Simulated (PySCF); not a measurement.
PySCF input (HF/def2-TZVPD):

```python
from pyscf import gto, scf, dft

mol = gto.M(
    atom='''
    C     0.00724967   -0.72295051    0.71906962
    C     0.04562440    0.68254748    0.81501059
    C    -0.04432848   -0.81177839   -0.68647340
    C    -0.00734761    0.73271783   -0.72878450
    H     0.01502855   -1.49867503    1.49062995
    H    -0.51892031    1.32167605    1.50036933
    H     0.52058812   -1.48799353   -1.33494466
    H     0.87841978    1.16576513   -1.21872836
    H    -0.90230394    1.21600897   -1.15026007
    ''',
    basis='def2-tzvpd',
    charge=-1,
    spin=0,
    verbose=4,
)

mf = scf.RHF(mol).density_fit(auxbasis='def2-universal-jkfit')
mf.conv_tol = 1e-9
mf.max_cycle = 100
mf.max_memory = 1500
mf.kernel()
if not mf.converged:
    mf = mf.newton()
    mf.kernel(mf.make_rdm1())
mf.analyze()
```

Output:

```
PySCF version 2.14.0

[INPUT] verbose = 4
[INPUT] num. atoms = 9
[INPUT] num. electrons = 30
[INPUT] charge = -1
[INPUT] spin (= nelec alpha-beta = 2S) = 0
[INPUT] symmetry False subgroup None
[INPUT] Mole.unit = angstrom
[INPUT] Symbol           X                Y                Z      unit          X                Y                Z       unit  Magmom
[INPUT]  1 C      0.007249670000  -0.722950510000   0.719069620000 AA    0.013699890793  -1.366178465515   1.358844646295 Bohr   0.0
[INPUT]  2 C      0.045624400000   0.682547480000   0.815010590000 AA    0.086217620598   1.289827804212   1.540146803720 Bohr   0.0
[INPUT]  3 C     -0.044328480000  -0.811778390000  -0.686473400000 AA   -0.083768686718  -1.534038830940  -1.297246717799 Bohr   0.0
[INPUT]  4 C     -0.007347610000   0.732717830000  -0.728784500000 AA   -0.013884970570   1.384636025286  -1.377203108828 Bohr   0.0
[INPUT]  5 H      0.015028550000  -1.498675030000   1.490629950000 AA    0.028399843549  -2.832085356424   2.816882358574 Bohr   0.0
[INPUT]  6 H     -0.518920310000   1.321676050000   1.500369330000 AA   -0.980617266374   2.497605759897   2.835287119397 Bohr   0.0
[INPUT]  7 H      0.520588120000  -1.487993530000  -1.334944660000 AA    0.983768970502  -2.811900246825  -2.522679798851 Bohr   0.0
[INPUT]  8 H      0.878419780000   1.165765130000  -1.218728360000 AA    1.659972806601   2.202976821268  -2.303062820640 Bohr   0.0
[INPUT]  9 H     -0.902303940000   1.216008970000  -1.150260070000 AA   -1.705107327716   2.297923918314  -2.173676504323 Bohr   0.0

nuclear repulsion = 105.467114045913
number of shells = 77
number of NR pGTOs = 263
number of NR cGTOs = 193
basis = def2-tzvpd
ecp = {}

******** <class 'pyscf.df.df_jk.DFRHF'> ********
method = DFRHF
initial guess = minao
damping factor = 0
level_shift factor = 0
DIIS = <class 'pyscf.scf.diis.CDIIS'>
diis_start_cycle = 1
diis_space = 8
diis_damp = 0
SCF conv_tol = 1e-09
SCF conv_tol_grad = None
SCF max_cycles = 100
direct_scf = False
Set gradient conv threshold to 3.16228e-05
Initial guess from minao.
******** <class 'pyscf.df.df.DF'> ********
auxbasis = def2-universal-jkfit
init E= -155.120647991413
  HOMO = -0.12776705664248  LUMO = 0.0667990470982553  gap/eV = 5.29441
cycle= 1 E= -154.220414734079  delta_E=  0.9  |g|= 0.392  |ddm|= 5.57
  HOMO = 0.025669312186924  LUMO = 0.224122938282521  gap/eV = 5.40020
cycle= 2 E= -154.268649640339  delta_E= -0.0482  |g|= 0.186  |ddm|= 14.6
  HOMO = -0.0325538481318013  LUMO = 0.220235143626617  gap/eV = 6.87874
cycle= 3 E= -154.278078900667  delta_E= -0.00943  |g|= 0.0621  |ddm|= 2.14
  HOMO = -0.0246795624009906  LUMO = 0.220291138576576  gap/eV = 6.66599
cycle= 4 E= -154.279702625378  delta_E= -0.00162  |g|= 0.0114  |ddm|= 3.66
  HOMO = -0.0239351682051883  LUMO = 0.220147952565571  gap/eV = 6.64184
cycle= 5 E= -154.279813781284  delta_E= -0.000111  |g|= 0.0051  |ddm|= 1.06
  HOMO = -0.0237484966888957  LUMO = 0.220064967397712  gap/eV = 6.63450
cycle= 6 E= -154.279845944905  delta_E= -3.22e-05  |g|= 0.00199  |ddm|= 0.701
  HOMO = -0.0239775505117237  LUMO = 0.21997892606407  gap/eV = 6.63839
cycle= 7 E= -154.27985347816  delta_E= -7.53e-06  |g|= 0.000462  |ddm|= 0.475
  HOMO = -0.0240243231174233  LUMO = 0.219966880993735  gap/eV = 6.63934
[...]
cycle= 12 E= -154.27985414568  delta_E= -9.28e-11  |g|= 2.59e-06  |ddm|= 0.00112
  HOMO = -0.024028518266384  LUMO = 0.219965269849142  gap/eV = 6.63941
Extra cycle  E= -154.279854145686  delta_E= -5.74e-12  |g|= 1.25e-06  |ddm|= 0.00022
converged SCF energy = -154.279854145686
**** SCF Summaries ****
Total Energy =                        -154.279854145685874
Nuclear Repulsion Energy =             105.467114045912751
One-electron Energy =                 -422.530518202909661
Two-electron Energy =                  162.783550011311036
Two-electron Coulomb Energy =          185.416771934193179
DFT Exchange-Correlation Energy =      -22.633221922882143
HOMO-LUMO gap [eV] =                     6.639409154893656
**** MO energy ****
MO #1   energy= -11.0287467133463  occ= 2
MO #2   energy= -11.0182040572047  occ= 2
MO #3   energy= -10.9776471420136  occ= 2
MO #4   energy= -10.9776234356759  occ= 2
MO #5   energy= -0.913750626503504 occ= 2
MO #6   energy= -0.669011889539121 occ= 2
MO #7   energy= -0.62747622280375  occ= 2
MO #8   energy= -0.48604383078257  occ= 2
MO #9   energy= -0.434790299586346 occ= 2
MO #10  energy= -0.377493577783422 occ= 2
MO #11  energy= -0.302311467986812 occ= 2
MO #12  energy= -0.254122987146067 occ= 2
MO #13  energy= -0.236993661794726 occ= 2
MO #14  energy= -0.153467278508263 occ= 2
MO #15  energy= -0.024028518266384 occ= 2
MO #16  energy= 0.219965269849142  occ= 0
MO #17  energy= 0.230610925450832  occ= 0
MO #18  energy= 0.235958140326039  occ= 0
MO #19  energy= 0.252371612661832  occ= 0
MO #20  energy= 0.295669447397316  occ= 0
MO #21  energy= 0.326981160839139  occ= 0
MO #22  energy= 0.329787599900133  occ= 0
MO #23  energy= 0.342707631315382  occ= 0
MO #24  energy= 0.352507237873046  occ= 0
MO #25  energy= 0.35599622893527   occ= 0
MO #26  energy= 0.37951397818177   occ= 0
MO #27  energy= 0.385646559794359  occ= 0
MO #28  energy= 0.388418440614898  occ= 0
MO #29  energy= 0.424599698085007  occ= 0
MO #30  energy= 0.425304162915754  occ= 0
MO #31  energy= 0.453595915185333  occ= 0
MO #32  energy= 0.461190580645482  occ= 0
MO #33  energy= 0.462533526894254  occ= 0
MO #34  energy= 0.474840994710428  occ= 0
MO #35  energy= 0.481235008775724  occ= 0
MO #36  energy= 0.482825142887301  occ= 0
MO #37  energy= 0.508055389720509  occ= 0
MO #38  energy= 0.511001925234832  occ= 0
MO #39  energy= 0.517425319258533  occ= 0
MO #40  energy= 0.518047216201469  occ= 0
MO #41  energy= 0.532149685561422  occ= 0
MO #42  energy= 0.543625317519213  occ= 0
MO #43  energy= 0.566648410115041  occ= 0
MO #44  energy= 0.577478361432816  occ= 0
MO #45  energy= 0.599987803035831  occ= 0
MO #46  energy= 0.601275466780872  occ= 0
MO #47  energy= 0.62981505529501   occ= 0
MO #48  energy= 0.632072705271708  occ= 0
MO #49  energy= 0.634138631980827  occ= 0
MO #50  energy= 0.637659050704199  occ= 0
MO #51  energy= 0.645899035652252  occ= 0
MO #52  energy= 0.65105724830277   occ= 0
MO #53  energy= 0.666124764914171  occ= 0
MO #54  energy= 0.680273920924901  occ= 0
MO #55  energy= 0.690933095135847  occ= 0
MO #56  energy= 0.712871318665231  occ= 0
MO #57  energy= 0.718671394518069  occ= 0
MO #58  energy= 0.720054733529364  occ= 0
MO #59  energy= 0.722508605114347  occ= 0
MO #60  energy= 0.735685880201796  occ= 0
MO #61  energy= 0.736508612163768  occ= 0
MO #62  energy= 0.769953195918784  occ= 0
MO #63  energy= 0.789117924318864  occ= 0
MO #64  energy= 0.828676480552677  occ= 0
MO #65  energy= 0.844195295141817  occ= 0
MO #66  energy= 0.847516639316179  occ= 0
MO #67  energy= 0.858703740191676  occ= 0
MO #68  energy= 0.886466566948805  occ= 0
MO #69  energy= 0.924385613573509  occ= 0
MO #70  energy= 0.942510381207862  occ= 0
MO #71  energy= 0.945437446607323  occ= 0
MO #72  energy= 0.96569275484111   occ= 0
MO #73  energy= 0.972537219407098  occ= 0
MO #74  energy= 0.99037399791759   occ= 0
MO #75  energy= 0.999933419819882  occ= 0
MO #76  energy= 1.02115506388078   occ= 0
MO #77  energy= 1.04308145666027   occ= 0
MO #78  energy= 1.04495748895372   occ= 0
MO #79  energy= 1.05105637828771   occ= 0
MO #80  energy= 1.08270914137946   occ= 0
MO #81  energy= 1.08641816120724   occ= 0
MO #82  energy= 1.09752310146621   occ= 0
MO #83  energy= 1.12684191426758   occ= 0
MO #84  energy= 1.14514249223355   occ= 0
MO #85  energy= 1.25323627105178   occ= 0
MO #86  energy= 1.27419756708529   occ= 0
MO #87  energy= 1.28500688019588   occ= 0
MO #88  energy= 1.37503556940924   occ= 0
MO #89  energy= 1.46672152155493   occ= 0
MO #90  energy= 1.47199920229187   occ= 0
MO #91  energy= 1.51080848327529   occ= 0
MO #92  energy= 1.54757589895955   occ= 0
MO #93  energy= 1.55446034010162   occ= 0
MO #94  energy= 1.60864940984627   occ= 0
MO #95  energy= 1.61008791448537   occ= 0
MO #96  energy= 1.64430612270087   occ= 0
MO #97  energy= 1.66046805834451   occ= 0
MO #98  energy= 1.72909103597637   occ= 0
MO #99  energy= 1.73946834822511   occ= 0
MO #100 energy= 1.76859900349744   occ= 0
MO #101 energy= 1.80072443309858   occ= 0
MO #102 energy= 1.81541101797276   occ= 0
MO #103 energy= 1.85285082009668   occ= 0
MO #104 energy= 1.8854147220659    occ= 0
MO #105 energy= 2.00091104240402   occ= 0
MO #106 energy= 2.18514908347595   occ= 0
MO #107 energy= 2.22198795112146   occ= 0
[...]
```

It need not be the lowest isomer of its formula. Whether it binds its extra electron was not tested at this geometry.
